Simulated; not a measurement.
We consider 1T (CdI2-type) PdTe₂, described by revPBE (plane waves, PAW).

Run with plane-wave cutoff 520 eV, scalar-relativistic PAW data made under PBE.

Computed at the level's own relaxed cell.

What does this level give for the equilibrium volume per atom, lattice constant a and c axis length?


* **equilibrium volume per atom**: 25.95 Å³/atom
* **lattice constant a**: 4.126 Å
* **c axis length**: 5.279 Å

Note: for a layered or molecular solid the relaxed cell lies over 5 % above the published volume, where the minimum can be shallow; the cell comes from a level without a dispersion term, which matters for the spacing of layers, chains or molecules; the volume lies 8 % above that of the published cell; the bulk modulus comes from volumes at which shape and atoms were relaxed.

Spin–orbit coupling is not included.
